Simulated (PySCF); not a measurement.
Compound: C₄H₇O (charge -1).
Numbering: `[CH3:1]/[CH:2]=[C:3](/[CH3:4])[O-:5]` (hydrogens: H6, H7, H8 on C1; H9 on C2; H10, H11, H12 on C4)

Level of theory: PBE0-D3(BJ)/def2-SVP geometry optimisation, gas phase (PySCF).

Task: What internal coordinates does the optimisation give?

Result: 
| bond | length (Å) |
| --- | --- |
| C1–C2 | 1.493 |
| C2=C3 | 1.389 |
| C3–C4 | 1.537 |
| C3–O5 | 1.263 |
| C1–H6 | 1.104 |
| C1–H7, C1–H8 | 1.114 |
| C2–H9 | 1.097 |
| C4–H10, C4–H11, C4–H12 | 1.105 |

Bonds in one row agree within 0.01 Å and their mean is given. A selection of angles:
| angle | degrees |
| --- | --- |
| C2–C1–H6 | 106.7 |
| C2–C1–H7 | 114.8 |
| H6–C1–H7 | 107.4 |
| H7–C1–H8 | 105.3 |
| C1–C2–C3 | 120.4 |
| C1–C2–H9 | 119.8 |
| C3–C2–H9 | 119.9 |
| C2–C3–C4 | 116.6 |
| C2–C3–O5 | 127.7 |
| C4–C3–O5 | 115.7 |
| C3–C4–H10 | 109.2 |
| C3–C4–H11 | 114.3 |
| H10–C4–H11 | 108.9 |
| H10–C4–H12 | 105.9 |

Dihedral angles: C1–C2–C3–C4 180° (antiperiplanar).

C2 (carbon bonded to 2 C and H) is planar (angles 120.4°, 119.9° and 119.8°, sum 360.0°, 0.00 Å off the plane of its three neighbours). The 3 C–C bonds span 1.389 Å (C2=C3, drawn double in one of several resonance forms) to 1.537 Å (C3–C4, drawn single), a spread of 0.148 Å. The 5 heavy atoms lie in one plane (0.001 Å rms). Of the pairs four or more bonds apart, O5···H6 is among the closest relative to their van der Waals radii: 2.43 Å, 89 % of the sum of Bondi's values. C3 (vinylic carbon bearing oxygen) is planar (angles 127.7°, 116.6° and 115.7°, sum 360.0°, 0.00 Å off the plane of its three neighbours).

Point group: Cs (tolerance 0.08 Å). Stationary, but not proved a minimum. The geometry's basis has no diffuse functions, a weakness for an anion.

Run time: the PBE0-D3(BJ)/def2-SVP geometry optimisation behind this (12 atoms in its input) took 15 s of wall time on one thread (processor not recorded).
